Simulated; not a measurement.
A nudged elastic band was laid between two geometries of C2H6FNOS (12 atoms, charge 0, multiplicity 1).

Method: RKS LDA/6-31G.

```
movable images  : 6
climbing image  : no
spring          : 5.0 eV/Å²
optimiser       : quadratic models (default)
start path      : IDPP
force threshold : 0.05 eV/Å
iteration limit : 60
end points      : relaxed
```

Initial state:

```xyz
12
Properties=species:S:1:pos:R:3
N -1.455 -0.443 0.894
C -0.463 0.278 0.267
O -1.003 0.896 -0.850
F 0.079 1.365 1.131
C 0.775 -0.539 -0.029
S 2.025 0.590 -0.868
H -2.399 -0.066 0.837
H -1.216 -1.020 1.695
H -0.265 1.416 -1.279
H 1.223 -0.921 0.903
H 0.520 -1.372 -0.702
H 2.257 -0.240 -1.963
```

Final state:

```xyz
12
Properties=species:S:1:pos:R:3
N -1.456 -0.443 0.892
C -0.463 0.277 0.267
O -1.001 0.898 -0.850
F 0.079 1.365 1.132
C 0.775 -0.539 -0.028
S 2.027 0.588 -0.868
H -1.218 -1.024 1.691
H -2.401 -0.066 0.838
H -0.261 1.418 -1.277
H 1.222 -0.918 0.905
H 0.521 -1.374 -0.699
H 2.253 -0.237 -1.968
```

(1) Which bonds break or form, and what moves?

(2) What energy profile does the band end with?

(3) What is the geometry of the highest image?

The band took 7 iterations and about 2.2 core-minutes.

Results:

(1) No bond is made or broken. The dihedral H7–N1–C2–F4 goes from 85 to -67°. The two ends are copies of one structure, up to a mirror image or an exchange of like atoms.

(2) It converged. The highest image is number 3 of 0 to 7, 0.173 eV above the ends, which have the same energy within 2 meV. No image climbed, so the highest image needn't sit at the top of the path. Limits of this set-up: no polarisation functions.

| image | path coordinate (Å) | energy (eV) | dihedral H7–N1–C2–F4 (°) |
| --- | --- | --- | --- |
| 0 | 0.00 | 0.000 | 85 |
| 1 | 0.56 | 0.043 | 107 |
| 2 | 1.12 | 0.128 | 133 |
| 3 | 1.69 | 0.173 | 158 |
| 4 | 2.25 | 0.170 | -176 |
| 5 | 2.81 | 0.141 | -143 |
| 6 | 3.37 | 0.052 | -101 |
| 7 | 3.94 | 0.000 | -67 |

(3) 
```xyz
12
Properties=species:S:1:pos:R:3:forces:R:3
N -1.356 -0.465 1.043 -0.03 -0.05 0.03
C -0.358 0.293 0.406 0.00 0.00 0.02
O -0.901 1.136 -0.561 0.00 0.01 0.01
F 0.260 1.083 1.444 -0.01 -0.02 -0.04
C 0.755 -0.577 -0.142 0.02 0.02 0.03
S 2.015 0.493 -1.056 0.00 -0.01 -0.02
H -2.105 -0.815 0.447 0.00 0.03 -0.01
H -1.634 -0.124 1.962 0.02 0.00 0.00
H -0.144 1.523 -1.092 0.01 0.00 -0.01
H 1.257 -1.088 0.693 0.00 0.00 0.00
H 0.340 -1.324 -0.840 0.00 0.01 0.01
H 1.948 -0.189 -2.269 0.01 0.01 -0.01
```

Run time: 2.2 min on 1 thread of Arm Neoverse V2, on a shared host, peak memory 0.13 GiB.
